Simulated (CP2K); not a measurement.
**CClF3 (SMILES FC(F)(F)Cl): HF/STO-3G**

What is the energy change on altering one bond length of CClF3 at HF/STO-3G? 

Program for the calculation: CP2K 2026.2.

4 further runs of the same task are left out: 4 that didn't finish.

### 1 Starting point

CClF3: 5 atoms, total charge 0, spin state singlet. As SMILES, `FC(F)(F)Cl`. The coordinates come from a PBE0-D4/def2-TZVP relaxation.

Bond lengths: F1–C2 1.322 Å, C2–F3 1.322 Å, C2–F4 1.322 Å, C2–Cl5 1.756 Å. Angles: F1–C2–F3 108.7°, F1–C2–F4 108.7°, F1–C2–Cl5 110.2°, F3–C2–F4 108.7°, F3–C2–Cl5 110.2°, F4–C2–Cl5 110.2°.

### 2 The energy at HF/STO-3G

Contents of qs.inp:

```
&GLOBAL
   PROJECT qs
   RUN_TYPE ENERGY
   PRINT_LEVEL MEDIUM
&END GLOBAL

&FORCE_EVAL
   METHOD Quickstep
   &DFT
      BASIS_SET_FILE_NAME ./sto_3g.basis
      POTENTIAL_FILE_NAME POTENTIAL
      CHARGE 0
      MULTIPLICITY 1
      &QS
         METHOD GAPW
         EPS_DEFAULT 1.0E-10
      &END QS
      ! real-space grids
      &MGRID
         CUTOFF 280
         REL_CUTOFF 50
         NGRIDS 4
      &END MGRID
      ! cluster boundary conditions
      &POISSON
         PERIODIC NONE
         POISSON_SOLVER MULTIPOLE
      &END POISSON
      ! SCF settings
      &SCF
         SCF_GUESS ATOMIC
         EPS_SCF 1.0E-07
         MAX_SCF 150
         ADDED_MOS 10
         &DIAGONALIZATION
            ALGORITHM STANDARD
         &END DIAGONALIZATION
         &MIXING
            METHOD DIRECT_P_MIXING
            ALPHA 0.4
         &END MIXING
      &END SCF
      &XC
         &XC_FUNCTIONAL NONE
         &END XC_FUNCTIONAL
         &HF
            FRACTION 1
            &SCREENING
               EPS_SCHWARZ 1.0E-10
               SCREEN_ON_INITIAL_P F
            &END SCREENING
            &INTERACTION_POTENTIAL
               POTENTIAL_TYPE COULOMB
            &END INTERACTION_POTENTIAL
            &MEMORY
               MAX_MEMORY 1050
            &END MEMORY
         &END HF
      &END XC
      &PRINT
         &MOMENTS
            PERIODIC F
            REFERENCE COM
            MAX_MOMENT 1
         &END MOMENTS
         &MO ON
            ENERGIES T
            OCCUPATION_NUMBERS T
            NDIGITS 6
            &EACH
               QS_SCF 0
            &END EACH
            ADD_LAST NUMERIC
         &END MO
         &LOWDIN ON
         &END LOWDIN
         &HIRSHFELD OFF
         &END HIRSHFELD
      &END PRINT
   &END DFT
   &SUBSYS
      ! vacuum box
      &CELL
         ABC [angstrom] 9.1 9.5 9.1
         PERIODIC NONE
      &END CELL
      &COORD
         F      0.213700     0.019100     1.326100
         C     -0.002200    -0.082500     0.026100
         F     -1.249600    -0.474600    -0.167100
         F      0.811700    -0.999000    -0.468500
         Cl     0.276300     1.463300    -0.758000
      &END COORD
      &TOPOLOGY
         &CENTER_COORDINATES
         &END CENTER_COORDINATES
      &END TOPOLOGY
      &KIND F
         BASIS_SET STO-3G
         POTENTIAL ALL
         LEBEDEV_GRID 194
         RADIAL_GRID 100
      &END KIND
      &KIND C
         BASIS_SET STO-3G
         POTENTIAL ALL
         LEBEDEV_GRID 194
         RADIAL_GRID 100
      &END KIND
      &KIND Cl
         BASIS_SET STO-3G
         POTENTIAL ALL
         LEBEDEV_GRID 194
         RADIAL_GRID 100
      &END KIND
   &END SUBSYS
&END FORCE_EVAL
```

Command:

```bash
$ OMP_NUM_THREADS=1 cp2k.psmp qs.inp > qs.out
```

Log:

```text
CP2K| version string:                                       CP2K version 2026.2
[...]
 GLOBAL| Method name                                                        CP2K
[...]
 GLOBAL| Run type                                                         ENERGY
[...]
 *** WARNING in qs_environment.F:2210 :: More added MOs requested than     ***
 *** available. The full set of unoccupied MOs will be used. Use           ***
 *** 'ADDED_MOS -1' to always use all available MOs and to get rid of this ***
[...]
 DFT| Spin restricted Kohn-Sham (RKS) calculation                            RKS
 DFT| Multiplicity                                                             1
[...]
 DFT| Charge                                                                   0
[...]
 QS| Method:                                                                GAPW
[...]
 QS| Density cutoff [a.u.]:                                                140.0
[...]
 QS| Relative density cutoff [a.u.]:                                        25.0
[...]
                             - Atoms:                                          5
[...]
                             - Spherical basis functions:                     29
[...]
 Number of electrons:                                                         50
[...]
     1 P_Mix/Diag. 0.40E+00    0.6     1.44256723      -786.1221470543 -7.86E+02
[...]
    15 DIIS/Diag.  0.54E-07    0.1     0.00000004      -786.0972706108 -2.27E-13
  *** SCF run converged in    15 steps ***
[...]
  Overlap energy of the core charge distribution:               0.00000010599671
  Self energy of the core charge distribution:               -541.64534207015492
  Core Hamiltonian energy:                                   -278.09288694095585
  Hartree energy:                                              82.68332039251408
  Exchange-correlation energy:                                  0.00000000000000
  Hartree-Fock Exchange energy:                               -63.46270340127094
[...]
                     Mulliken Population Analysis
 #  Atom  Element  Kind  Atomic population                           Net charge
       1     F        1          9.125939                             -0.125939
       2     C        2          5.480732                              0.519268
       3     F        1          9.126030                             -0.126030
       4     F        1          9.126122                             -0.126122
       5     Cl       3         17.141177                             -0.141177
 # Total charge                             50.000000                  0.000000
[...]
  Dipole moment [Debye]
    X= -0.1685569E+00 Y= -0.9338047E+00 Z=  0.4748224E+00  Total=      1.0610651
 ENERGY| Total FORCE_EVAL ( QS ) energy [hartree]           -786.097270610754208
[...]
```

It took 3.3 s on 1 thread of Arm Neoverse V2, shared host; peak memory 0.43 GiB.

### 3 The distorted shape, same level

Contents of gas.inp:

```
&GLOBAL
  PROJECT_NAME gas
  RUN_TYPE ENERGY
  PRINT_LEVEL MEDIUM
&END GLOBAL

&FORCE_EVAL
  METHOD QUICKSTEP
  &DFT
    BASIS_SET_FILE_NAME ./sto_3g.basis
    POTENTIAL_FILE_NAME POTENTIAL
    ! Quickstep
    &QS
      METHOD GAPW
      EPS_DEFAULT 1.0E-10
    &END QS
    &MGRID
      CUTOFF 280
      REL_CUTOFF 50
      NGRIDS 4
    &END MGRID
    ! no periodic images
    &POISSON
      PERIODIC NONE
      POISSON_SOLVER MULTIPOLE
    &END POISSON
    &SCF
      SCF_GUESS ATOMIC
      EPS_SCF 1.0E-07
      MAX_SCF 100
      ADDED_MOS 3
      &DIAGONALIZATION
        ALGORITHM STANDARD
      &END DIAGONALIZATION
      &MIXING
        METHOD DIRECT_P_MIXING
        ALPHA 0.4
      &END MIXING
    &END SCF
    &XC
      &XC_FUNCTIONAL NONE
      &END XC_FUNCTIONAL
      &HF
        FRACTION 1
        &SCREENING
          EPS_SCHWARZ 1.0E-10
        &END SCREENING
        &MEMORY
          MAX_MEMORY 1050
        &END MEMORY
      &END HF
    &END XC
    &PRINT
      &MOMENTS
        PERIODIC F
        REFERENCE COM
        MAX_MOMENT 1
      &END MOMENTS
      &MO ON
        ENERGIES T
        OCCUPATION_NUMBERS T
        NDIGITS 6
        &EACH
          QS_SCF 0
        &END EACH
        ADD_LAST NUMERIC
      &END MO
      &LOWDIN ON
      &END LOWDIN
      &HIRSHFELD OFF
      &END HIRSHFELD
    &END PRINT
  &END DFT
  ! structure
  &SUBSYS
    ! box in angstrom
    &CELL
      ABC 9.1 10.7 9.7
      PERIODIC NONE
    &END CELL
    &COORD
      F      4.982650     4.518651     6.205680
      C      4.766750     4.417051     4.905680
      F      3.519350     4.024951     4.712480
      F      5.580650     3.500551     4.411080
      Cl     5.268042     7.199449     3.494320
    &END COORD
    &KIND F
      BASIS_SET STO-3G
      POTENTIAL ALL
      LEBEDEV_GRID 194
      RADIAL_GRID 100
    &END KIND
    &KIND C
      BASIS_SET STO-3G
      POTENTIAL ALL
      LEBEDEV_GRID 194
      RADIAL_GRID 100
    &END KIND
    &KIND Cl
      BASIS_SET STO-3G
      POTENTIAL ALL
      LEBEDEV_GRID 194
      RADIAL_GRID 100
    &END KIND
  &END SUBSYS
&END FORCE_EVAL
```

Command:

```bash
$ OMP_NUM_THREADS=1 cp2k.psmp -i gas.inp > gas.out 2>&1
```

Log:

```text
CP2K| version string:                                       CP2K version 2026.2
[...]
 GLOBAL| Method name                                                        CP2K
[...]
 GLOBAL| Run type                                                         ENERGY
[...]
 DFT| Spin restricted Kohn-Sham (RKS) calculation                            RKS
 DFT| Multiplicity                                                             1
[...]
 DFT| Charge                                                                   0
[...]
 QS| Method:                                                                GAPW
[...]
 QS| Density cutoff [a.u.]:                                                140.0
[...]
 QS| Relative density cutoff [a.u.]:                                        25.0
[...]
                             - Atoms:                                          5
[...]
                             - Spherical basis functions:                     29
[...]
 Number of electrons:                                                         50
[...]
     1 P_Mix/Diag. 0.40E+00    0.6     1.39832755      -785.6807277932 -7.86E+02
[...]
    41 DIIS/Diag.  0.11E-06    0.2     0.00000009      -785.9011432621  1.14E-13
  *** SCF run converged in    41 steps ***
[...]
  Overlap energy of the core charge distribution:               0.00000008400644
  Self energy of the core charge distribution:               -541.64534207015492
  Core Hamiltonian energy:                                   -278.68002918655651
  Hartree energy:                                              83.02228198111496
  Exchange-correlation energy:                                  0.00000000000000
  Hartree-Fock Exchange energy:                               -63.18591864772840
[...]
                     Mulliken Population Analysis
 #  Atom  Element  Kind  Atomic population                           Net charge
       1     F        1          9.057808                             -0.057808
       2     C        2          5.423600                              0.576400
       3     F        1          9.057949                             -0.057949
       4     F        1          9.057941                             -0.057941
       5     Cl       3         17.402701                             -0.402701
 # Total charge                             50.000000                 -0.000000
[...]
  Dipole moment [Debye]
    X= -0.9392464E+00 Y= -0.5210886E+01 Z=  0.2644566E+01  Total=      5.9185505
 ENERGY| Total FORCE_EVAL ( QS ) energy [hartree]           -785.901143262066284
[...]
```

Run time: 7.8 s. Hardware: 1 thread of Arm Neoverse V2, shared host; peak memory 0.47 GiB.

### 4 What came out

Level: HF/STO-3G.

| quantity | value |
| --- | --- |
| first shape: total energy | -786.09727 Eh |
| first shape: dipole moment | 1.06 D |
| first shape: HOMO energy | -11.76 eV |
| first shape: LUMO energy | 9.06 eV |
| first shape: HOMO–LUMO gap | 20.82 eV |
| distorted shape: total energy | -785.90114 Eh |
| distorted shape: dipole moment | 5.92 D |
| distorted shape: HOMO energy | -6.98 eV |
| distorted shape: LUMO energy | -0.51 eV |
| distorted shape: HOMO–LUMO gap | 6.46 eV |
| energy change with the C2–Cl5 bond stretched from 1.756 to 3.160 Å | 5.337 eV |

**Reading.** One bond (distorted shape) is far stretched, which a spin-restricted single reference describes badly; a broken-symmetry solution may lie lower. With the C2–Cl5 bond stretched from 1.756 to 3.160 Å the energy rises by 5.34 eV (123 kcal/mol). The first shape isn't relaxed at this level, so the change isn't measured from a minimum. A restricted reference can't describe the breaking bond well at this length. The minimal basis adds a large error of its own.
